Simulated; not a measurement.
The input, for the program:

```yaml
crystal:
  periodic: [false, false, false]
  atoms:
    - {symbol: As, position_ang: [0.000000, 0.000000, 0.000000]}
    - {symbol: Na, position_ang: [0.000000, 0.000000, 4.333000]}
basis:
  gaussian: {orbitals: "6-31G*"}
magnetization: {spin_polarized: false}
correlation: {method: ccsd, electrons: outside_noble_gas}
```

```sh
$ dft run in.yaml --threads 1 --pin off --events-out ev --progress --plain --max-ram 2393MiB
```

Log:

```
490 factors; integrals over basis functions are off by at most 2.5e-4 eV
mean field evaluation 1: about -65188.0155 eV, gradient 8.7e0 eV
mean field evaluation 2: about -65188.0176 eV, gradient 8.8e0 eV
mean field evaluation 4: about -65188.5616 eV, gradient 1.2e0 eV
mean field evaluation 8: about -65188.5797 eV, gradient 3.2e-2 eV
mean field evaluation 16: about -65188.5520 eV, gradient 1.2e0 eV
mean field evaluation 32: about -65188.5798 eV, gradient 1.8e-4 eV
mean field evaluation 64: about -65182.7456 eV, gradient 5.7e-1 eV
mean field evaluation 96: about -65186.8944 eV, gradient 1.3e1 eV
mean field evaluation 128: about -65188.4626 eV, gradient 2.6e0 eV
mean field evaluation 160: about -65182.1398 eV, gradient 4.4e0 eV
...
cycle   6  -3.14853366 eV  change   -3.0e-3 eV  update   1.4e-3
cycle   7  -3.14927617 eV  change   -7.4e-4 eV  update   9.0e-4
cycle   8  -3.14910561 eV  change    1.7e-4 eV  update   5.4e-4
cycle   9  -3.14878571 eV  change    3.2e-4 eV  update   3.1e-4
cycle  10  -3.14863821 eV  change    1.5e-4 eV  update   1.7e-4
cycle  11  -3.14867691 eV  change   -3.9e-5 eV  update   7.3e-5
cycle  12  -3.14869006 eV  change   -1.3e-5 eV  update   2.5e-5
cycle  13  -3.14869557 eV  change   -5.5e-6 eV  update   1.2e-5
cycle  14  -3.14870010 eV  change   -4.5e-6 eV  update   7.6e-6
cycle  15  -3.14870192 eV  change   -1.8e-6 eV  update   4.3e-6
WARN: the results are in doubt because among natural orbitals full CI differs from the method by -0.113 eV
Total energy: -65191.72846018 eV, -2395.7518323710 hartree
In doubt: among natural orbitals full CI differs from the method by -0.113 eV
```

Ran on 1 thread of AMD EPYC 7B13, shared host: 6.5 s wall, 0.13 GiB peak host memory.
